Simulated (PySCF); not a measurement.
Donors bound to In(F)3. Isolated molecules, 0 K electronic values unless said otherwise. One relaxed conformer stands for each flexible species; it need not be the lowest. Strings in code marks are SMILES.

The S1–T1 gap (TDA) from two functionals at the same geometries (PBE0-D4/def2-SVP), both in PySCF: PBE-D3(BJ)/def2-TZVP and B3LYP-D3(BJ)/def2-TZVP. B3LYP has the VWN-RPA correlation part, as in Gaussian. Excitations are Tamm–Dancoff values on a coarser integration grid. The basis has no diffuse functions, so Rydberg states are missing or too high.

```
species                                  PBE-D3(BJ)/def2-TZVP (eV)
---------------------------------------  -------------------------
free Lewis acid (`[F][In]([F])[F]`)                           0.49
adduct with N(CH3)3                                           0.50
adduct with O(CH3)2 ([In(F)3(O(CH3)2)])                       0.11
free base CH3OH (`CO`)                                        0.35
```

### Question
What does B3LYP-D3(BJ)/def2-TZVP give for each?

### Answer

- free Lewis acid (`[F][In]([F])[F]`): 0.63
- adduct with N(CH3)3: 0.56
- adduct with O(CH3)2 ([In(F)3(O(CH3)2)]): 0.21
- free base CH3OH (`CO`): 0.39
Over these rows, drawn at random from the members with no instability flagged (it was tested for open shells, ions and some series alone), PBE minus B3LYP-D3(BJ): mean -0.08 eV, from -0.14 eV to -0.04 eV.
